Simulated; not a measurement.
Consider the hydrogen abstraction from a C–H bond: `CCCF` + F• → `[CH2]CCF`• + H–F.

Gas-phase electronic energies from the program, PBE0-D4/def2-TZVP geometries. CBS: MP2 limit from def2 TZ/QZ plus the TZ coupled-cluster correction, frozen cores. This one scheme is used for every species, atoms too. DFT in def2-TZVPP. Open shells (•) are unrestricted, without spin–orbit coupling. Spin–orbit coupling would lower the free atoms: a little for F. One conformer a species, not always the lowest.

`CCCF`:

```xyz
11

C    -1.183   -0.328    0.390
C    -0.018    0.610    0.123
C     1.201   -0.097   -0.411
F     0.920   -0.686   -1.635
H    -1.480   -0.848   -0.522
H    -2.051    0.218    0.765
H    -0.917   -1.084    1.134
H    -0.310    1.388   -0.588
H     0.278    1.124    1.045
H     1.528   -0.895    0.266
H     2.031    0.599   -0.567
```

`[CH2]CCF`•:

Cartesian coordinates in Å:
```
C -1.110 -0.620 -0.589
C -0.378 0.167 0.429
C 1.110 0.247 0.178
F 1.355 0.875 -1.033
H -2.061 -1.081 -0.355
H -0.783 -0.613 -1.621
H -0.532 -0.252 1.430
H -0.767 1.198 0.477
H 1.611 0.828 0.957
H 1.557 -0.750 0.127
```

H–F:

Z-matrix (Å, degrees):
```
F
H 1 0.920
```

```tsv
species	r2SCANh energy (Eh)
`CCCF`	-218.33572
F•	-99.72490
`[CH2]CCF`•	-217.67021
H–F	-100.44147
```

(1) Work out ΔE.

Largest T1 diagnostic among the species: 0.011.

## Answers

(1) ΔE = (-217.67021) + (-100.44147) − (-218.33572) − (-99.72490) = -0.05106 Eh = -134.1 kJ/mol. CCSD(T)/CBS gives -135.5 kJ/mol.

From BLYP to BHLYP (50 % exact exchange), in def2-TZVPP and without D4, ΔE moves by +39.4 kJ/mol. At CCSD(T), def2-SVP lies +42.6 kJ/mol from the extrapolated value and def2-TZVPP +12.3 kJ/mol. In def2-TZVPP, CCSD(T) changes the Hartree–Fock value by −67.9 kJ/mol (the triples alone add −3.6 kJ/mol) and MP2 changes it by −86.9 kJ/mol.

Wall times of runs on species here (2 to 11 atoms): PBE0-D4/def2-TZVPP single point (3 runs), 0.15 to 2.8 s each; CCSD(T)/def2-SVP single point (3 runs), 0.15 to 7.5 s each; PBE0-D4/def2-TZVP relaxation (3 runs), 0.76 to 17 s each; CCSD(T)/def2-TZVPP single point (3 runs), 0.25 s to 3.7 min each; PBE0-D4/def2-TZVP vibrational analysis (3 runs), 1.2 to 91 s each. They ran on 2 to 4 threads of Arm Neoverse V2 or Intel Xeon Platinum 8175M (where recorded). Some hosts were shared with other jobs. The program was a development build.
